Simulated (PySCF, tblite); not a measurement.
# CH₄O₃S: protonation, part 3 of 4

tblite 0.8.0 and PySCF 2.14.0. Atoms count from 0.

## 19. Protonation: LDA/def2-TZVP

This step combines the energies above: geometries from PBE0-D3(BJ)/def2-SVP, zero-point and thermal terms from GFN2-xTB.

Job settings and geometry (Å):

```
{"job": {"kind": "pa", "geom": {"xc": "PBE0", "basis": "def2-SVP", "d3": "d3bj", "grid": 1}, "level": {"xc": "LDA", "basis": "def2-TZVP"}}, "charge": 0, "multiplicity": 1}
C     -1.085212    -0.281478     0.033979
S      0.467051     0.565831    -0.069083
O      0.880512     0.983045     1.259204
O      0.415909     1.491069    -1.175706
O      1.440293    -0.667455    -0.494124
H     -1.021012    -1.044650     0.818397
H     -1.836885     0.476467     0.289621
H     -1.304111    -0.725434    -0.944439
H      2.071699    -0.782800     0.232670
```

Output (the driver's rows laid out field by field):

```text
protonation site by site, LDA/def2-TZVP // PBE0-D3(BJ)/def2-SVP

row 1
  formula                 CH5O3S
  charge                  1
  multiplicity            1
  smiles                  C[S@](=O)(O)=[OH+]
  kept                    yes
  pieces                  1
  point_group             C1
  atom                    2
  element                 O
  electronic              755.37
  enthalpy                735.95
  free_energy             705.89
  share_gas               1.0
```

Run time: 38 s. Hardware: 1 thread of Arm Neoverse N1, shared host; peak memory 0.46 GiB.

Energy given off on adding a proton (kJ/mol, gas phase, 298 K for the thermal columns):

| site | product | electronic | enthalpy | free energy |
| --- | --- | --- | --- | --- |
| O2 | C[S@](=O)(O)=[OH+] | 755.4 | 736.0 | 705.9 |

## 20. Single point (CH4O3S): BLYP-D3(BJ)/def2-TZVP

Geometry: PBE0-D3(BJ)/def2-SVP.

Settings changed since step 19:

```diff
@@ -1,2 +1,2 @@
-{"job": {"kind": "pa", "geom": {"xc": "PBE0", "basis": "def2-SVP", "d3": "d3bj", "grid": 1}, "level": {"xc": "LDA", "basis": "def2-TZVP"}}, "charge": 0, "multiplicity": 1}
+{"job": {"kind": "sp", "xc": "BLYP", "basis": "def2-TZVP", "d3": "d3bj", "grid": 2}, "charge": 0, "multiplicity": 1}
 C     -1.085212    -0.281478     0.033979
```

Standard output:

```text
coarse grid: 8448 points
cycle   1  E = -664.0931807201  dE =  1.314e+00  |g| = 1.479e+00  |ddm| = 2.649e+00
cycle   2  E = -662.2237856907  dE =  1.869e+00  |g| = 3.503e+00  |ddm| = 3.368e+00
cycle   3  E = -664.4062338250  dE = -2.182e+00  |g| = 5.191e-01  |ddm| = 2.761e+00
cycle   4  E = -664.4491302863  dE = -4.290e-02  |g| = 2.829e-01  |ddm| = 5.343e-01
cycle   5  E = -664.4605536445  dE = -1.142e-02  |g| = 1.100e-01  |ddm| = 1.982e-01
cycle   6  E = -664.4629812482  dE = -2.428e-03  |g| = 2.771e-02  |ddm| = 9.031e-02
cycle   7  E = -664.4630857259  dE = -1.045e-04  |g| = 1.510e-02  |ddm| = 2.407e-02
cycle   8  E = -664.4631255816  dE = -3.986e-05  |g| = 3.766e-03  |ddm| = 1.060e-02
cycle   9  E = -664.4631284161  dE = -2.835e-06  |g| = 5.854e-04  |ddm| = 3.087e-03
final grid: 78072 points
cycle  10  E = -664.4609949055  dE = -4.387e-05  |g| = 6.787e-03  |ddm| = 3.037e-02
cycle  11  E = -664.4609692480  dE =  2.566e-05  |g| = 1.280e-02  |ddm| = 1.162e-02
cycle  12  E = -664.4610034134  dE = -3.417e-05  |g| = 2.440e-03  |ddm| = 8.730e-03
cycle  13  E = -664.4610043426  dE = -9.291e-07  |g| = 7.425e-04  |ddm| = 1.827e-03
cycle  14  E = -664.4610044300  dE = -8.742e-08  |g| = 3.281e-04  |ddm| = 5.898e-04
cycle  15  E = -664.4610044483  dE = -1.834e-08  |g| = 7.225e-05  |ddm| = 2.306e-04
cycle  16  E = -664.4610044490  dE = -7.210e-10  |g| = 3.949e-05  |ddm| = 6.594e-05
converged SCF energy = -664.4610044490
```

Wall time 22 s (1 thread of Arm Neoverse N1, shared host); peak memory 0.49 GiB.

## 21. Single point (CH₅O₃S+, C[S@](=O)(O)=[OH+]): BLYP-D3(BJ)/def2-TZVP

Geometry: PBE0-D3(BJ)/def2-SVP.

Job settings and geometry (Å):

```
{"job": {"kind": "sp", "xc": "BLYP", "basis": "def2-TZVP", "d3": "d3bj", "grid": 2}, "charge": 1, "multiplicity": 1}
C     -1.200331    -0.176786     0.169853
S      0.423827     0.412117    -0.095802
O      0.863969     1.174189     1.202164
O      0.603398     1.253887    -1.229261
O      1.258063    -0.921654    -0.088891
H     -1.210568    -0.853059     1.035848
H     -1.820034     0.716158     0.340138
H     -1.504873    -0.697414    -0.750357
H      2.107577    -0.841953    -0.572085
H      1.005350     0.614292     1.990647
```

Standard output:

```text
coarse grid: 9072 points
cycle   1  E = -664.4292122088  dE =  1.623e+00  |g| = 1.396e+00  |ddm| = 2.643e+00
cycle   2  E = -662.4591946526  dE =  1.970e+00  |g| = 3.517e+00  |ddm| = 2.702e+00
cycle   3  E = -664.6640304120  dE = -2.205e+00  |g| = 7.130e-01  |ddm| = 2.210e+00
cycle   4  E = -664.7485726997  dE = -8.454e-02  |g| = 2.841e-01  |ddm| = 5.568e-01
cycle   5  E = -664.7603386177  dE = -1.177e-02  |g| = 9.382e-02  |ddm| = 1.858e-01
cycle   6  E = -664.7623224264  dE = -1.984e-03  |g| = 2.061e-02  |ddm| = 7.023e-02
cycle   7  E = -664.7623962550  dE = -7.383e-05  |g| = 8.355e-03  |ddm| = 1.436e-02
cycle   8  E = -664.7624092720  dE = -1.302e-05  |g| = 2.549e-03  |ddm| = 6.224e-03
cycle   9  E = -664.7624101858  dE = -9.138e-07  |g| = 1.155e-03  |ddm| = 1.861e-03
final grid: 83440 points
cycle  10  E = -664.7579739817  dE = -6.014e-05  |g| = 6.606e-03  |ddm| = 2.989e-02
cycle  11  E = -664.7579509792  dE =  2.300e-05  |g| = 1.229e-02  |ddm| = 1.047e-02
cycle  12  E = -664.7579809829  dE = -3.000e-05  |g| = 3.496e-03  |ddm| = 8.231e-03
cycle  13  E = -664.7579830664  dE = -2.083e-06  |g| = 8.045e-04  |ddm| = 2.363e-03
cycle  14  E = -664.7579831716  dE = -1.052e-07  |g| = 3.655e-04  |ddm| = 6.043e-04
cycle  15  E = -664.7579831933  dE = -2.166e-08  |g| = 7.726e-05  |ddm| = 2.150e-04
cycle  16  E = -664.7579831942  dE = -9.838e-10  |g| = 2.872e-05  |ddm| = 5.970e-05
converged SCF energy = -664.7579831942
```

Wall time 24 s (1 thread of Arm Neoverse N1, shared host); peak memory 0.49 GiB.

## 22. Protonation: BLYP-D3(BJ)/def2-TZVP

This step combines the energies above: geometries from PBE0-D3(BJ)/def2-SVP, zero-point and thermal terms from GFN2-xTB.

Job settings and geometry (Å):

```
{"job": {"kind": "pa", "geom": {"xc": "PBE0", "basis": "def2-SVP", "d3": "d3bj", "grid": 1}, "level": {"xc": "BLYP", "basis": "def2-TZVP", "d3": "d3bj"}}, "charge": 0, "multiplicity": 1}
C     -1.085212    -0.281478     0.033979
S      0.467051     0.565831    -0.069083
O      0.880512     0.983045     1.259204
O      0.415909     1.491069    -1.175706
O      1.440293    -0.667455    -0.494124
H     -1.021012    -1.044650     0.818397
H     -1.836885     0.476467     0.289621
H     -1.304111    -0.725434    -0.944439
H      2.071699    -0.782800     0.232670
```

Output (the driver's rows laid out field by field):

```text
protonation site by site, BLYP-D3(BJ)/def2-TZVP // PBE0-D3(BJ)/def2-SVP

row 1
  formula                 CH5O3S
  charge                  1
  multiplicity            1
  smiles                  C[S@](=O)(O)=[OH+]
  kept                    yes
  pieces                  1
  point_group             C1
  atom                    2
  element                 O
  electronic              779.72
  enthalpy                760.31
  free_energy             730.24
  share_gas               1.0
```

Wall time 46 s (1 thread of Arm Neoverse N1, shared host); peak memory 0.49 GiB.

Energy given off on adding a proton (kJ/mol, gas phase, 298 K for the thermal columns):

```
site             product  electronic  enthalpy  free energy
  O2  C[S@](=O)(O)=[OH+]       779.7     760.3        730.2
```

## 23. Single point (CH4O3S): PBE0-D3(BJ)/aug-cc-pVDZ

Geometry: PBE0-D3(BJ)/def2-SVP.

Settings changed since step 22:

```diff
@@ -1,2 +1,2 @@
-{"job": {"kind": "pa", "geom": {"xc": "PBE0", "basis": "def2-SVP", "d3": "d3bj", "grid": 1}, "level": {"xc": "BLYP", "basis": "def2-TZVP", "d3": "d3bj"}}, "charge": 0, "multiplicity": 1}
+{"job": {"kind": "sp", "xc": "PBE0", "basis": "aug-cc-pVDZ", "d3": "d3bj", "grid": 2}, "charge": 0, "multiplicity": 1}
 C     -1.085212    -0.281478     0.033979
```

Standard output:

```text
coarse grid: 8448 points
cycle   1  E = -663.6901257838  dE =  1.392e+00  |g| = 1.144e+00  |ddm| = 5.888e+00
cycle   2  E = -663.1819297125  dE =  5.082e-01  |g| = 2.005e+00  |ddm| = 4.617e+00
cycle   3  E = -663.9273346093  dE = -7.454e-01  |g| = 2.286e-01  |ddm| = 3.076e+00
cycle   4  E = -663.9367920683  dE = -9.457e-03  |g| = 8.475e-02  |ddm| = 4.186e-01
cycle   5  E = -663.9379758946  dE = -1.184e-03  |g| = 2.635e-02  |ddm| = 1.239e-01
cycle   6  E = -663.9381348305  dE = -1.589e-04  |g| = 4.335e-03  |ddm| = 4.536e-02
cycle   7  E = -663.9381374895  dE = -2.659e-06  |g| = 2.565e-03  |ddm| = 8.400e-03
final grid: 78072 points
cycle   8  E = -663.9427251881  dE = -1.347e-05  |g| = 8.851e-03  |ddm| = 7.392e-02
cycle   9  E = -663.9426985962  dE =  2.659e-05  |g| = 1.453e-02  |ddm| = 3.305e-02
cycle  10  E = -663.9427410509  dE = -4.245e-05  |g| = 2.163e-03  |ddm| = 2.016e-02
cycle  11  E = -663.9427419921  dE = -9.412e-07  |g| = 3.067e-04  |ddm| = 3.335e-03
cycle  12  E = -663.9427420071  dE = -1.494e-08  |g| = 1.510e-04  |ddm| = 6.556e-04
cycle  13  E = -663.9427420113  dE = -4.253e-09  |g| = 3.574e-05  |ddm| = 2.250e-04
converged SCF energy = -663.9427420113
```

Run time: 8.1 s. Hardware: 1 thread of Arm Neoverse N1, shared host; peak memory 0.57 GiB.

## 24. Single point (CH5O3S+, C[S@](=O)(O)=[OH+]): PBE0-D3(BJ)/aug-cc-pVDZ

Geometry: PBE0-D3(BJ)/def2-SVP.

Job settings and geometry (Å):

```
{"job": {"kind": "sp", "xc": "PBE0", "basis": "aug-cc-pVDZ", "d3": "d3bj", "grid": 2}, "charge": 1, "multiplicity": 1}
C     -1.200331    -0.176786     0.169853
S      0.423827     0.412117    -0.095802
O      0.863969     1.174189     1.202164
O      0.603398     1.253887    -1.229261
O      1.258063    -0.921654    -0.088891
H     -1.210568    -0.853059     1.035848
H     -1.820034     0.716158     0.340138
H     -1.504873    -0.697414    -0.750357
H      2.107577    -0.841953    -0.572085
H      1.005350     0.614292     1.990647
```

Standard output:

```text
coarse grid: 9072 points
cycle   1  E = -664.0134048252  dE =  1.743e+00  |g| = 1.078e+00  |ddm| = 6.202e+00
cycle   2  E = -663.4766237626  dE =  5.368e-01  |g| = 1.999e+00  |ddm| = 4.492e+00
cycle   3  E = -664.2196023202  dE = -7.430e-01  |g| = 3.397e-01  |ddm| = 3.064e+00
cycle   4  E = -664.2406911036  dE = -2.109e-02  |g| = 9.349e-02  |ddm| = 5.339e-01
cycle   5  E = -664.2422019001  dE = -1.511e-03  |g| = 2.277e-02  |ddm| = 1.378e-01
cycle   6  E = -664.2423217945  dE = -1.199e-04  |g| = 4.435e-03  |ddm| = 4.495e-02
cycle   7  E = -664.2423260548  dE = -4.260e-06  |g| = 9.771e-04  |ddm| = 8.422e-03
final grid: 83440 points
cycle   8  E = -664.2460495466  dE = -2.250e-05  |g| = 7.240e-03  |ddm| = 7.552e-02
cycle   9  E = -664.2460397361  dE =  9.810e-06  |g| = 9.908e-03  |ddm| = 2.748e-02
cycle  10  E = -664.2460608334  dE = -2.110e-05  |g| = 1.816e-03  |ddm| = 1.563e-02
cycle  11  E = -664.2460614569  dE = -6.235e-07  |g| = 2.719e-04  |ddm| = 2.760e-03
cycle  12  E = -664.2460614680  dE = -1.108e-08  |g| = 1.322e-04  |ddm| = 5.211e-04
cycle  13  E = -664.2460614714  dE = -3.408e-09  |g| = 1.915e-05  |ddm| = 1.983e-04
converged SCF energy = -664.2460614714
```

It took 9.4 s on 1 thread of Arm Neoverse N1, shared host; peak memory 0.61 GiB.

## 25. Protonation: PBE0-D3(BJ)/aug-cc-pVDZ

This step combines the energies above: geometries from PBE0-D3(BJ)/def2-SVP, zero-point and thermal terms from GFN2-xTB.

Job settings and geometry (Å):

```
{"job": {"kind": "pa", "geom": {"xc": "PBE0", "basis": "def2-SVP", "d3": "d3bj", "grid": 1}, "level": {"xc": "PBE0", "basis": "aug-cc-pVDZ", "d3": "d3bj"}}, "charge": 0, "multiplicity": 1}
C     -1.085212    -0.281478     0.033979
S      0.467051     0.565831    -0.069083
O      0.880512     0.983045     1.259204
O      0.415909     1.491069    -1.175706
O      1.440293    -0.667455    -0.494124
H     -1.021012    -1.044650     0.818397
H     -1.836885     0.476467     0.289621
H     -1.304111    -0.725434    -0.944439
H      2.071699    -0.782800     0.232670
```

Output (the driver's rows laid out field by field):

```text
protonation site by site, PBE0-D3(BJ)/aug-cc-pVDZ // PBE0-D3(BJ)/def2-SVP

row 1
  formula                 CH5O3S
  charge                  1
  multiplicity            1
  smiles                  C[S@](=O)(O)=[OH+]
  kept                    yes
  pieces                  1
  point_group             C1
  atom                    2
  element                 O
  electronic              796.37
  enthalpy                776.95
  free_energy             746.89
  share_gas               1.0
```

It took 18 s on 1 thread of Arm Neoverse N1, shared host; peak memory 0.61 GiB.

Energy given off on adding a proton (kJ/mol, gas phase, 298 K for the thermal columns):

| site | product | electronic | enthalpy | free energy |
| --- | --- | --- | --- | --- |
| O2 | C[S@](=O)(O)=[OH+] | 796.4 | 777.0 | 746.9 |

## 26. Single point (CH4O3S): PBE0-D3(BJ)/def2-SV(P)

Geometry: PBE0-D3(BJ)/def2-SVP.

Settings changed since step 25:

```diff
@@ -1,2 +1,2 @@
-{"job": {"kind": "pa", "geom": {"xc": "PBE0", "basis": "def2-SVP", "d3": "d3bj", "grid": 1}, "level": {"xc": "PBE0", "basis": "aug-cc-pVDZ", "d3": "d3bj"}}, "charge": 0, "multiplicity": 1}
+{"job": {"kind": "sp", "xc": "PBE0", "basis": "def2-SV(P)", "d3": "d3bj", "grid": 2}, "charge": 0, "multiplicity": 1}
 C     -1.085212    -0.281478     0.033979
```

Standard output:

```text
coarse grid: 8448 points
cycle   1  E = -663.1853803392  dE =  1.380e+00  |g| = 1.201e+00  |ddm| = 3.328e+00
cycle   2  E = -662.6384813329  dE =  5.469e-01  |g| = 2.089e+00  |ddm| = 2.849e+00
cycle   3  E = -663.4491969290  dE = -8.107e-01  |g| = 2.338e-01  |ddm| = 1.975e+00
cycle   4  E = -663.4590038629  dE = -9.807e-03  |g| = 9.062e-02  |ddm| = 2.614e-01
cycle   5  E = -663.4604033762  dE = -1.400e-03  |g| = 2.556e-02  |ddm| = 8.063e-02
cycle   6  E = -663.4605453860  dE = -1.420e-04  |g| = 6.182e-03  |ddm| = 2.677e-02
cycle   7  E = -663.4605519248  dE = -6.539e-06  |g| = 2.655e-03  |ddm| = 7.050e-03
final grid: 78072 points
cycle   8  E = -663.5481555349  dE = -1.210e-05  |g| = 9.302e-03  |ddm| = 2.345e-02
cycle   9  E = -663.5481305567  dE =  2.498e-05  |g| = 1.455e-02  |ddm| = 2.072e-02
cycle  10  E = -663.5481728574  dE = -4.230e-05  |g| = 2.152e-03  |ddm| = 1.322e-02
cycle  11  E = -663.5481737764  dE = -9.190e-07  |g| = 3.306e-04  |ddm| = 2.074e-03
cycle  12  E = -663.5481737970  dE = -2.065e-08  |g| = 1.245e-04  |ddm| = 3.884e-04
cycle  13  E = -663.5481737998  dE = -2.743e-09  |g| = 4.231e-05  |ddm| = 1.290e-04
converged SCF energy = -663.5481737998
```

It took 3 s on 1 thread of Arm Neoverse N1, shared host; peak memory 0.45 GiB.

## 27. Single point (CH5O3S+, C[S@](=O)(O)=[OH+]): PBE0-D3(BJ)/def2-SV(P)

Geometry: PBE0-D3(BJ)/def2-SVP.

Job settings and geometry (Å):

```
{"job": {"kind": "sp", "xc": "PBE0", "basis": "def2-SV(P)", "d3": "d3bj", "grid": 2}, "charge": 1, "multiplicity": 1}
C     -1.200331    -0.176786     0.169853
S      0.423827     0.412117    -0.095802
O      0.863969     1.174189     1.202164
O      0.603398     1.253887    -1.229261
O      1.258063    -0.921654    -0.088891
H     -1.210568    -0.853059     1.035848
H     -1.820034     0.716158     0.340138
H     -1.504873    -0.697414    -0.750357
H      2.107577    -0.841953    -0.572085
H      1.005350     0.614292     1.990647
```

Standard output:

```text
coarse grid: 9072 points
cycle   1  E = -663.5055973636  dE =  1.734e+00  |g| = 1.122e+00  |ddm| = 3.360e+00
cycle   2  E = -662.8995593185  dE =  6.060e-01  |g| = 2.107e+00  |ddm| = 2.801e+00
cycle   3  E = -663.7320707605  dE = -8.325e-01  |g| = 3.519e-01  |ddm| = 1.993e+00
cycle   4  E = -663.7546852430  dE = -2.261e-02  |g| = 1.017e-01  |ddm| = 3.513e-01
cycle   5  E = -663.7565228512  dE = -1.838e-03  |g| = 2.123e-02  |ddm| = 8.261e-02
cycle   6  E = -663.7566271335  dE = -1.043e-04  |g| = 4.782e-03  |ddm| = 2.298e-02
cycle   7  E = -663.7566322470  dE = -5.114e-06  |g| = 9.151e-04  |ddm| = 4.591e-03
final grid: 83440 points
cycle   8  E = -663.8433894287  dE = -1.894e-05  |g| = 7.947e-03  |ddm| = 2.362e-02
cycle   9  E = -663.8433782050  dE =  1.122e-05  |g| = 1.080e-02  |ddm| = 1.631e-02
cycle  10  E = -663.8434026965  dE = -2.449e-05  |g| = 1.860e-03  |ddm| = 9.895e-03
cycle  11  E = -663.8434033636  dE = -6.670e-07  |g| = 2.937e-04  |ddm| = 1.764e-03
cycle  12  E = -663.8434033781  dE = -1.448e-08  |g| = 1.169e-04  |ddm| = 3.206e-04
cycle  13  E = -663.8434033808  dE = -2.741e-09  |g| = 1.902e-05  |ddm| = 1.063e-04
converged SCF energy = -663.8434033808
```

Run time: 3.2 s. Hardware: 1 thread of Arm Neoverse N1, shared host; peak memory 0.47 GiB.

## 28. Protonation: PBE0-D3(BJ)/def2-SV(P)

This step combines the energies above: geometries from PBE0-D3(BJ)/def2-SVP, zero-point and thermal terms from GFN2-xTB.

Job settings and geometry (Å):

```
{"job": {"kind": "pa", "geom": {"xc": "PBE0", "basis": "def2-SVP", "d3": "d3bj", "grid": 1}, "level": {"xc": "PBE0", "basis": "def2-SV(P)", "d3": "d3bj"}}, "charge": 0, "multiplicity": 1}
C     -1.085212    -0.281478     0.033979
S      0.467051     0.565831    -0.069083
O      0.880512     0.983045     1.259204
O      0.415909     1.491069    -1.175706
O      1.440293    -0.667455    -0.494124
H     -1.021012    -1.044650     0.818397
H     -1.836885     0.476467     0.289621
H     -1.304111    -0.725434    -0.944439
H      2.071699    -0.782800     0.232670
```

Output (the driver's rows laid out field by field):

```text
protonation site by site, PBE0-D3(BJ)/def2-SV(P) // PBE0-D3(BJ)/def2-SVP

row 1
  formula                 CH5O3S
  charge                  1
  multiplicity            1
  smiles                  C[S@](=O)(O)=[OH+]
  kept                    yes
  pieces                  1
  point_group             C1
  atom                    2
  element                 O
  electronic              775.13
  enthalpy                755.71
  free_energy             725.65
  share_gas               1.0
```

Wall time 6.2 s (1 thread of Arm Neoverse N1, shared host); peak memory 0.47 GiB.

Energy given off on adding a proton (kJ/mol, gas phase, 298 K for the thermal columns):

| site | product | electronic | enthalpy | free energy |
| --- | --- | --- | --- | --- |
| O2 | C[S@](=O)(O)=[OH+] | 775.1 | 755.7 | 725.6 |

## 29. Single point (CH4O3S): B97-2/def2-TZVP

Geometry: PBE0-D3(BJ)/def2-SVP.

Settings changed since step 28:

```diff
@@ -1,2 +1,2 @@
-{"job": {"kind": "pa", "geom": {"xc": "PBE0", "basis": "def2-SVP", "d3": "d3bj", "grid": 1}, "level": {"xc": "PBE0", "basis": "def2-SV(P)", "d3": "d3bj"}}, "charge": 0, "multiplicity": 1}
+{"job": {"kind": "sp", "xc": "B97-2", "basis": "def2-TZVP", "grid": 2}, "charge": 0, "multiplicity": 1}
 C     -1.085212    -0.281478     0.033979
```

Standard output:

```text
coarse grid: 8448 points
cycle   1  E = -664.1675254811  dE =  1.285e+00  |g| = 1.215e+00  |ddm| = 2.595e+00
cycle   2  E = -663.5251171621  dE =  6.424e-01  |g| = 2.265e+00  |ddm| = 1.975e+00
cycle   3  E = -664.4127175403  dE = -8.876e-01  |g| = 2.510e-01  |ddm| = 1.400e+00
cycle   4  E = -664.4234160782  dE = -1.070e-02  |g| = 1.042e-01  |ddm| = 2.161e-01
cycle   5  E = -664.4250718171  dE = -1.656e-03  |g| = 3.352e-02  |ddm| = 6.957e-02
cycle   6  E = -664.4253048262  dE = -2.330e-04  |g| = 5.772e-03  |ddm| = 2.592e-02
cycle   7  E = -664.4253086881  dE = -3.862e-06  |g| = 3.800e-03  |ddm| = 5.286e-03
cycle   8  E = -664.4253112528  dE = -2.565e-06  |g| = 6.855e-04  |ddm| = 2.493e-03
final grid: 78072 points
cycle   9  E = -664.4345532397  dE = -4.718e-05  |g| = 4.518e-03  |ddm| = 2.989e-02
cycle  10  E = -664.4345495842  dE =  3.655e-06  |g| = 6.170e-03  |ddm| = 6.089e-03
cycle  11  E = -664.4345561763  dE = -6.592e-06  |g| = 1.215e-03  |ddm| = 4.016e-03
cycle  12  E = -664.4345564191  dE = -2.428e-07  |g| = 4.175e-04  |ddm| = 9.425e-04
cycle  13  E = -664.4345564477  dE = -2.859e-08  |g| = 1.540e-04  |ddm| = 2.957e-04
cycle  14  E = -664.4345564520  dE = -4.332e-09  |g| = 2.358e-05  |ddm| = 1.034e-04
converged SCF energy = -664.4345564520
```

Run time: 9.8 s. Hardware: 1 thread of Arm Neoverse N1, shared host; peak memory 0.61 GiB.

## 30. Single point (CH5O3S+, C[S@](=O)(O)=[OH+]): B97-2/def2-TZVP

Geometry: PBE0-D3(BJ)/def2-SVP.

Job settings and geometry (Å):

```
{"job": {"kind": "sp", "xc": "B97-2", "basis": "def2-TZVP", "grid": 2}, "charge": 1, "multiplicity": 1}
C     -1.200331    -0.176786     0.169853
S      0.423827     0.412117    -0.095802
O      0.863969     1.174189     1.202164
O      0.603398     1.253887    -1.229261
O      1.258063    -0.921654    -0.088891
H     -1.210568    -0.853059     1.035848
H     -1.820034     0.716158     0.340138
H     -1.504873    -0.697414    -0.750357
H      2.107577    -0.841953    -0.572085
H      1.005350     0.614292     1.990647
```

Standard output:

```text
coarse grid: 9072 points
cycle   1  E = -664.4945598356  dE =  1.628e+00  |g| = 1.144e+00  |ddm| = 2.591e+00
cycle   2  E = -663.8138943054  dE =  6.807e-01  |g| = 2.262e+00  |ddm| = 1.827e+00
cycle   3  E = -664.7063707575  dE = -8.925e-01  |g| = 3.449e-01  |ddm| = 1.318e+00
cycle   4  E = -664.7260412394  dE = -1.967e-02  |g| = 1.222e-01  |ddm| = 2.472e-01
cycle   5  E = -664.7285102392  dE = -2.469e-03  |g| = 2.497e-02  |ddm| = 7.247e-02
cycle   6  E = -664.7286508415  dE = -1.406e-04  |g| = 5.300e-03  |ddm| = 1.937e-02
cycle   7  E = -664.7286564389  dE = -5.597e-06  |g| = 1.435e-03  |ddm| = 3.705e-03
final grid: 83440 points
cycle   8  E = -664.7360439706  dE = -5.714e-05  |g| = 5.005e-03  |ddm| = 3.070e-02
cycle   9  E = -664.7360374430  dE =  6.528e-06  |g| = 7.560e-03  |ddm| = 6.698e-03
cycle  10  E = -664.7360475974  dE = -1.015e-05  |g| = 1.639e-03  |ddm| = 4.780e-03
cycle  11  E = -664.7360480617  dE = -4.644e-07  |g| = 3.801e-04  |ddm| = 1.101e-03
cycle  12  E = -664.7360480879  dE = -2.619e-08  |g| = 1.223e-04  |ddm| = 2.512e-04
cycle  13  E = -664.7360480907  dE = -2.720e-09  |g| = 2.213e-05  |ddm| = 7.843e-05
converged SCF energy = -664.7360480907
```

Wall time 11 s (1 thread of Arm Neoverse N1, shared host); peak memory 0.61 GiB.

(Part 3 of 4 ends here.)
